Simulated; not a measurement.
Input (SVWN5/def2-TZVPD):

Input:
```yaml
crystal:
  periodic: [false, false, false]
  atoms:
    - {symbol: O, position_ang: [-1.26170112, 0.44861239, -0.01279754]}
    - {symbol: S, position_ang: [-0.01151049, -0.41288437, -0.00531408]}
    - {symbol: O, position_ang: [1.28472211, 0.37715635, 0.02342570]}
basis:
  gaussian:
    orbitals: def2-TZVPD
hamiltonian:
  xc: {name: SVWN5}
total_charge: -1
magnetization: {spin_polarized: true, initial_magnetization: 1}
output: {forces: true}
```

End of the output:

```
WARN dft: RAYON_NUM_THREADS=1 ignored (pool sized by the plan → 1); use --threads N
Functional definition: SVWN5
integrals: 0.04 GiB planned
661 factors; their error is unknown
mean field: 0.39 GiB planned
mean field evaluation 1: about -14864.8818 eV, gradient 2.5e1 eV
mean field evaluation 2: about -14852.5563 eV, gradient 6.5e1 eV
mean field evaluation 4: about -14867.1415 eV, gradient 2.3e0 eV
mean field evaluation 8: about -14867.1538 eV, gradient 1.1e-2 eV
mean field evaluation 16: about -14863.6306 eV, gradient 1.2e1 eV
mean field -14867.15376115 eV, -546.3578234037 hartree, gradient 1.2e-5 eV, S^2 0.751430; 3 other end points of the search recorded, 0 dependent functions left out
the calculation of the forces begins
reference -14867.15380144 eV, -546.3578248842 hartree; 17, 16 occupied and 109, 110 virtual orbitals, 661 factors
Total energy: -14867.15380144 eV, -546.3578248842 hartree
Atom 0 at    -1.261701     0.448612    -0.012798 Å, force     0.255493    -0.184814     0.001420 eV/Å
Atom 1 at    -0.011510    -0.412884    -0.005314 Å, force     0.009897     0.355012     0.004569 eV/Å
Atom 2 at     1.284722     0.377156     0.023426 Å, force    -0.265390    -0.170198    -0.005989 eV/Å
Dipole moment:    -0.006675    -0.239419    -0.003081 e Å
```
